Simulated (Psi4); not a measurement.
**UMP2/CBS (density fitting, density fitting for correlation, extrapolation mp2/jun-cc-pv[dt]z) run of BH2Cl− (SMILES [BH2-]Cl)**

What is the vertical ionisation energy of BH2Cl− at UMP2/CBS (density fitting, density fitting for correlation, extrapolation mp2/jun-cc-pv[dt]z)? 

The results are computed with Psi4 1.11.

## (1) Starting point

The species is BH2Cl− (4 atoms), meant as a doublet with charge -1. SMILES: `[BH2-]Cl`. The coordinates come from a GFN2-xTB relaxation.

Bond lengths: B1–Cl2 1.923 Å, B1–H3 1.212 Å, B1–H4 1.212 Å. Angles: Cl2–B1–H3 107.8°, Cl2–B1–H4 107.8°, H3–B1–H4 115.8°.

## (2) The energy at UMP2/CBS (density fitting, density fitting for correlation, extrapolation mp2/jun-cc-pv[dt]z)

run.py

```python
import psi4

psi4.set_memory('1600 MB')
psi4.set_num_threads(1)
psi4.set_output_file('output.dat', False)

mol = psi4.geometry("""
-1 2
B     -0.072740    -0.194320    -0.337270
Cl     1.390160     0.062360     0.884750
H     -0.963970    -0.752550     0.264630
H     -0.353460     0.884500    -0.812110
units angstrom
""")

options = {'reference': 'uhf', 'scf_type': 'disk_df', 'freeze_core': True}
psi4.set_options(options)

e_tot = psi4.energy('mp2/jun-cc-pv[dt]z')
print(f'mp2/jun-cc-pv[dt]z energy: {e_tot:.10f} Eh')
```

On the command line:

```bash
$ python run.py
```

output.dat:

```text
[...]
  Running in c1 symmetry.
[...]
  Nuclear repulsion =   35.018506622506017
[...]
  Multiplicity = 2
[...]
  Nalpha       = 13
  Nbeta        = 12
[...]
    Number of basis functions: 110
[...]
   @DF-UHF iter   1:  -485.32471200351745   -6.76419e-01   2.24802e-03 ADIIS/DIIS
[...]
   @DF-UHF iter  14:  -485.35521068618033   -2.38742e-12   5.30478e-09 DIIS
[...]
   @S^2 Observed:                7.558055884E-01
[...]
    Orbital Energies [Eh]
    ---------------------
    Alpha Occupied:
       1A   -104.589882     2A    -10.316912     3A     -7.783633
       4A     -7.782725     5A     -7.782013     6A     -7.397898
       7A     -0.851860     8A     -0.472922     9A     -0.294509
      10A     -0.274721    11A     -0.247972    12A     -0.200732
      13A     -0.058547
    Alpha Virtual:
      14A      0.183329    15A      0.190481    16A      0.195277
      17A      0.211517    18A      0.295711    19A      0.323025
      20A      0.324453    21A      0.425227    22A      0.464035
      23A      0.465644    24A      0.494608    25A      0.683999
[...]
  @DF-UHF Final Energy:  -485.35521068618033
   => Energetics <=
    Nuclear Repulsion Energy =             35.0185066225060169
    One-Electron Energy =                -744.7988595726303629
    Two-Electron Energy =                 224.4251422639440250
    Total Energy =                       -485.3552106861802713
  UHF NO Occupations:
  HONO-2 :   11  A 1.9994939
  HONO-1 :   12  A 1.9982910
[...]
 Multipole Moments:
 ------------------------------------------------------------------------------------
     Multipole            Electronic (a.u.)      Nuclear  (a.u.)        Total (a.u.)
 ------------------------------------------------------------------------------------
 L = 1.  Multiply by 2.5417464519 to convert [e a0] to [Debye]
 Dipole X            :          3.2690353           -2.4439464            0.8250889
 Dipole Y            :          0.0545950            0.2519057            0.3065008
 Dipole Z            :          1.9397241           -1.0047875            0.9349367
 Magnitude           :                                                    1.2840642
[...]
```

Standard output:

```text
mp2/jun-cc-pv[dt]z energy: -485.7190796357 Eh
```

Run time: 6 s. Hardware: 1 thread of Intel Xeon Platinum 8488C (Sapphire Rapids), shared host; peak memory 0.38 GiB.

## (3) Singlet neutral BH2Cl at the same level

bclh2.sdf

```

     RDKit          3D

  4  3  0  0  0  0  0  0  0  0999 V2000
   -0.0727   -0.1943   -0.3373 B   0  0  0  0  0  0  0  0  0  0  0  0
    1.3902    0.0624    0.8848 Cl  0  0  0  0  0  0  0  0  0  0  0  0
   -0.9640   -0.7526    0.2646 H   0  0  0  0  0  0  0  0  0  0  0  0
   -0.3535    0.8845   -0.8121 H   0  0  0  0  0  0  0  0  0  0  0  0
  2  1  1  0
  3  1  1  0
  4  1  1  0
M  END
$$$$
```

run.py

```python
import psi4
from rdkit import Chem

psi4.set_memory('1600 MB')
psi4.set_num_threads(1)
psi4.core.set_output_file('output.dat', False)

rd = Chem.SDMolSupplier('bclh2.sdf', removeHs=False, sanitize=False)[0]
xyz = rd.GetConformer().GetPositions()
atoms = '\n'.join(f'{a.GetSymbol()} {x:.4f} {y:.4f} {z:.4f}' for a, (x, y, z) in zip(rd.GetAtoms(), xyz))
m = psi4.geometry('0 1\n' + atoms + '')

psi4.set_options({
    'reference': 'uhf',
    'scf_type': 'disk_df',
    'freeze_core': True,
})

result = psi4.energy('mp2/jun-cc-pv[dt]z')
print('E =', round(result, 9))
```

On the command line:

```bash
$ python run.py
```

output.dat:

```text
[...]
  Running in c1 symmetry.
[...]
  Nuclear repulsion =   35.017484529726268
[...]
  Multiplicity = 1
[...]
  Nalpha       = 12
  Nbeta        = 12
[...]
    Number of basis functions: 110
[...]
   @DF-UHF iter   1:  -485.33419362835633   -6.85965e-01   1.51299e-03 ADIIS/DIIS
[...]
   @DF-UHF iter  11:  -485.33255398529008   -3.18323e-12   7.82061e-09 DIIS
[...]
   @S^2 Observed:               -1.776356839E-14
[...]
    Orbital Energies [Eh]
    ---------------------
    Alpha Occupied:
       1A   -104.825307     2A    -10.550972     3A     -8.017804
       4A     -8.016034     5A     -8.015453     6A     -7.711982
       7A     -1.079558     8A     -0.712008     9A     -0.549265
      10A     -0.507902    11A     -0.459881    12A     -0.433703
    Alpha Virtual:
      13A      0.005825    14A      0.052252    15A      0.059568
      16A      0.064868    17A      0.076257    18A      0.145588
      19A      0.175097    20A      0.175631    21A      0.214848
      22A      0.255700    23A      0.280093    24A      0.289580
      25A      0.450377    26A      0.475782    27A      0.518769
[...]
  @DF-UHF Final Energy:  -485.33255398529008
   => Energetics <=
    Nuclear Repulsion Energy =             35.0174845297262678
    One-Electron Energy =                -738.9403379327138737
    Two-Electron Energy =                 218.5902994176975085
    Total Energy =                       -485.3325539852900761
  UHF NO Occupations:
  HONO-2 :   10  A 2.0000000
  HONO-1 :   11  A 2.0000000
[...]
 Multipole Moments:
 ------------------------------------------------------------------------------------
     Multipole            Electronic (a.u.)      Nuclear  (a.u.)        Total (a.u.)
 ------------------------------------------------------------------------------------
 L = 1.  Multiply by 2.5417464519 to convert [e a0] to [Debye]
 Dipole X            :          1.8957901           -2.4440870           -0.5482969
 Dipole Y            :         -0.5171444            0.2518030           -0.2653414
 Dipole Z            :          0.2891023           -1.0048235           -0.7157213
 Magnitude           :                                                    0.9398365
[...]
```

The script printed:

```text
E = -485.680750566
```

Run time: 5.4 s. Hardware: 1 thread of Intel Xeon Platinum 8488C (Sapphire Rapids), shared host; peak memory 0.42 GiB.

## (4) Results

At UMP2/CBS (density fitting, density fitting for correlation, extrapolation mp2/jun-cc-pv[dt]z):

```
                                           quantity          value
                       doublet BH2Cl−: total energy  -485.71908 Eh
                 doublet BH2Cl−: correlation energy     -343.3 mEh
  doublet BH2Cl−: ⟨S²⟩ of the reference determinant          0.756
                singlet neutral BH2Cl: total energy  -485.68075 Eh
          singlet neutral BH2Cl: correlation energy     -327.5 mEh
vertical detachment energy (to the singlet neutral)       1.043 eV
```

Removing an electron at fixed nuclei costs 1.04 eV (101 kJ/mol). 
